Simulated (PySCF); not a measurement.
# CH (SMILES [CH]) at RPA/cc-pVDZ

Aim: the energy change on altering one bond length of CH at RPA/cc-pVDZ, from 2 runs. 

The results are computed with PySCF 2.14.0.

## Step 1: Starting point

CH has 2 atoms, charge 0, and is taken as a doublet. As SMILES, `[CH]`. The coordinates come from a GFN2-xTB relaxation.

Bond lengths: C1–H2 1.114 Å.

## Step 2: A single-point energy at RPA/cc-pVDZ

Input file input.py:

```python
from pyscf import gto, scf
from pyscf.gw.urpa import URPA

system = gto.M(
    atom='''
C    0.000000   0.000000   0.000000
H    0.000000   0.000000   1.114340
''',
    basis='cc-pvdz',
    verbose=3,
    charge=0,
    max_memory=1860,
    spin=1,
)

mf = scf.UHF(system)
mf.conv_tol = 1e-10
mf.kernel()
if not mf.converged:
    mf = mf.newton().run(mf.mo_coeff, mf.mo_occ)

rpa = URPA(mf, frozen=1)
rpa.kernel()
e_exx = mf.e_tot
energy = e_exx + rpa.e_corr
print(f'total energy: {energy:.8f} hartree')
```

The run is started by

```
$ OMP_NUM_THREADS=1 python input.py
```

Output:

```text
converged SCF energy = -38.2725933341337  <S^2> = 0.75698916  2S+1 = 2.006977
E(URPA) = -38.3883490024569  E_corr = -0.114991485535235  E_hf = -38.2733575169216
total energy: -38.38758482 hartree
```

Run time: 0.68 s. Hardware: 1 thread of Arm Neoverse V2, shared host; peak memory 0.12 GiB.

## Step 3: The distorted shape, same level

Input file input.py:

```python
from pyscf import gto, scf
from pyscf.gw.urpa import URPA

molecule = gto.M(
    atom='''
C      0.000000     0.000000    -1.052880
H      0.000000     0.000000     2.105797
''',
    spin=1,
    unit='bohr',
    basis='cc-pvdz',
    verbose=3,
    max_memory=1860,
)

calc0 = scf.UHF(molecule)
calc0.conv_tol = 1e-10
calc0.kernel()
if not calc0.converged:
    calc0 = calc0.newton().run(calc0.mo_coeff, calc0.mo_occ)

rpa = URPA(calc0, frozen=1)
rpa.kernel()
e_exx = calc0.e_tot
e_final = e_exx + rpa.e_corr
print('Final energy', e_final)
```

The run is started by

```
$ OMP_NUM_THREADS=1 python input.py
```

Output:

```text
SCF not converged.
SCF energy = -38.1981904860054 after 50 cycles  <S^2> = 0.84178486  2S+1 = 2.0897702
converged SCF energy = -38.2075974375193  <S^2> = 1.1034998  2S+1 = 2.3268002
E(URPA) = -38.317396518486  E_corr = -0.109010967778781  E_hf = -38.2083855507072
Final energy -38.31660840529809
```

It took 0.84 s on 1 thread of Arm Neoverse V2, shared host; peak memory 0.12 GiB.

## Step 4: Outcome

At RPA/cc-pVDZ, 1 core orbital frozen:

| quantity | value |
| --- | --- |
| first shape: total energy | -38.38758 Eh |
| first shape: dipole moment (Hartree–Fock density) | 1.62 D |
| first shape: HOMO energy (Hartree–Fock orbitals) (highest over α and β) | -11.38 eV |
| first shape: LUMO energy (Hartree–Fock orbitals) (lowest over α and β) | 1.38 eV |
| first shape: RPA correlation energy (valence) | -115.0 mEh |
| first shape: ⟨S²⟩ | 0.757 |
| distorted shape: total energy | -38.31661 Eh |
| distorted shape: dipole moment (Hartree–Fock density) | 0.24 D |
| distorted shape: HOMO energy (Hartree–Fock orbitals) (highest over α and β) | -11.38 eV |
| distorted shape: LUMO energy (Hartree–Fock orbitals) (lowest over α and β) | 0.95 eV |
| distorted shape: RPA correlation energy (valence) | -109.0 mEh |
| distorted shape: ⟨S²⟩ | 1.103 |
| energy change with the C1–H2 bond stretched from 1.114 to 1.671 Å | 1.931 eV |

In words: With the C1–H2 bond stretched from 1.114 to 1.671 Å the energy rises by 1.93 eV (45 kcal/mol). The first shape isn't relaxed at this level, so the change isn't measured from a minimum. ⟨S²⟩ (distorted shape) is 1.10 where a pure doublet has 0.75: the reference is spin-contaminated.
